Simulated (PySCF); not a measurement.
# NMR data sheet: C₃H₄O₂

* Formula: C3H4O2
* SMILES: C=COC=O
* InChI: InChI=1S/C3H4O2/c1-2-5-3-4/h2-3H,1H2
* Point group of the computed structure: Cs
* Degrees of unsaturation: 2
* Carbon signals: 3
* Proton signals: 4

Bonds (- single, = double, # triple, : aromatic): C1=C2 1.319 Å, C2-O3 1.381 Å, O3-C4 1.328 Å, C4=O5 1.194 Å. C1 carries H6, H7; C2 carries H8; C4 carries H9. H6 is cis to O3; H7 is trans to O3.

No solvent, no relativistic terms, a single conformation. Shieldings: GIAO PBE0/pcSseg-1; GFN2-xTB structure; couplings computed with B3LYP/pcJ-1; PySCF 2.14.0 with density-fitted response routines.

δ = σ(ref) − σ, references computed at the same level: ¹H (31.72 ppm), ¹³C (186.93 ppm) vs TMS; ¹⁷O (336.08 ppm) against H2O.

| carbon | δC, type | δH (multiplicity, J in Hz) | HMBC from (abs. J ≥ 3 Hz) | span of the C tensor (ppm) |
| --- | --- | --- | --- | --- |
| C1 | 104.3, CH2 | H6 5.27 (dd, 15.3, 2.6); H7 5.04 (ddd, 7.7, 2.6, 1.8) | H8 | 190 |
| C2 | 147.9, CH | 8.02 (ddd, 15.3, 7.7, 1.1) | H9, H6, H7 | 204 |
| C4 | 161.6, CH | 8.03 (dd, 1.8, 1.1) | H8 | 166 |

Other nuclei:
| atoms | nucleus | environment | δ (ppm) | σ (ppm) |
| --- | --- | --- | --- | --- |
| O5 | ¹⁷O | ester carbonyl oxygen | 442.7 | -106.6 |
| O3 | ¹⁷O | ester alkoxy oxygen | 261.9 | 74.2 |

Selected couplings (Hz, signed; the shortest-range and largest first, 30 at most; isotopes ¹³C, ¹H): ¹J(C4,H9) 234.9, ¹J(C2,H8) 196.9, ¹J(C1,H7) 173.6, ¹J(C1,H6) 163.9, ¹J(C1,C2) 97.3, ²J(H6,H7) -2.6, ²J(C2,C4) -2.6, ³J(H6,H8) 15.3, ³J(H7,H8) 7.7, ³J(C1,C4) 4.9, ⁴J(H8,H9) -1.1.

1. Carbon types of the structure: 2 × CH, 1 × CH2, which accounts for all hydrogens.
2. δC 161.6: ester carbonyl carbon; it is a carbonyl in resonance with an O or N lone pair, the region of acids, esters and amides.
3. δC 147.9: alkene carbon bearing oxygen; an sp2 carbon further deshielded by the attached heteroatom.
4. δC 104.3: β carbon of an enol-ether or enamine type C=C; the O or N lone pair pushes π density onto this β carbon and shields it.
5. δH 8.02: hydrogen on an alkene carbon bearing oxygen.
6. δH 5.27, 5.04: hydrogen on a β carbon of an enol-ether or enamine type C=C.

Multiplet labels drop couplings under 1 Hz and merge nearly equal ones. Unscaled 3J(H,H) at this level run about 10 % above measured values. Shifts are as computed. Against solution values, carbons near 30 ppm lie about +3 ppm off and those near 130 ppm about +5 ppm. Of 1211 compounds with measured shifts, 218 miss one by over three times the rms of a fit or turn the order of signals round; such compounds aren't used in these exercises. Unscaled 17O shifts of doubly bonded oxygen tend to come out too high, by tens of ppm or more. Experimental scales use liquid or dissolved standards, which lie at an offset from isolated H2O (liquid H2O: subtract about 36 ppm).

Wall time of the runs with 9 atoms in the input: PBE0/pcSseg-1 NMR shielding, 4.5 s; B3LYP/pcJ-1 indirect spin-spin coupling, 14 s. They ran on one thread (processor not recorded). This isn't a like-for-like benchmark.
